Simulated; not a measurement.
One elementary step

Start structure (SiNH₈F, closed shell), relaxed at PBE0-D4/def2-TZVP:

```xyz
11
angstrom
Si -0.7456 0.8858 -1.6871
H -0.8361 -0.5139 -1.1936
H -0.8479 0.8356 -3.1732
H 0.5754 1.4611 -1.3369
H -1.8581 1.7048 -1.1583
H 0.0117 0.1849 1.4063
F -0.5340 0.9792 1.3089
H 0.7861 -1.6535 0.5892
N 0.9099 -1.1557 1.4633
H 1.8965 -0.9500 1.5654
H 0.6420 -1.7784 2.2159
```

The step: SiH₄ + NH₃ + HF → SiH₃F ([F][SiH3]) + NH₃ + H₂; bonds formed: Si1–F7, H2–H8, H6–N9; bonds broken: Si1–H2, H6–F7, H8–N9. Basis: def2-TZVPP and def2-QZVPP; cores frozen in the correlated methods. Extrapolation: Hartree–Fock as exp(−7.88 √X), correlation as X^−2.97. Energies below are by CCSD(T) at an estimated basis limit (MP2 extrapolated from triple and quadruple zeta, plus CCSD(T) − MP2 in triple zeta).

Task: What are the electronic barrier and the energy of the step, from the start structure to the end structure? (To be estimated.)

Result: Computed: Barrier 1.254 eV; step energy -0.645 eV (downhill); reverse barrier, their difference, 1.899 eV. Barrier and step energy count from the start structure, the reverse barrier from the end structure.

The saddle point: One imaginary mode of 529i cm⁻¹.
| pair | start (Å) | saddle (Å) | end (Å) |
| --- | --- | --- | --- |
| Si1–F7 | 3.01 | 1.74 | 1.61 |
| H2–H8 | 2.67 | 1.14 | 0.75 |
| H6–N9 | 1.61 | 1.03 | 1.01 |
| Si1–H2 | 1.49 | 1.66 | 4.03 |
| H6–F7 | 0.97 | 1.82 | 2.50 |
| H8–N9 | 1.01 | 1.18 | 2.75 |

Zero-point energy (harmonic, PBE0-D4): ZPE is 2.209 eV at the start and 2.192 eV at the saddle, so the barrier goes from 1.254 to 1.237 eV.

The T1 diagnostic stays at or below 0.012.

Labels in which every atom is bracketed show which atoms are joined, not bond orders.

For scale, one of the runs: CCSD(T)/def2-TZVPP, 216 basis functions, launched by `dft run in.yaml --threads 4 --pin off --events-out ev --progress --plain --max-ram 9574MiB`. Hardware: 4 CPU threads of an Intel Xeon 6975P-C, shared host. Wall time 17 s; peak host memory 3.5 GiB.
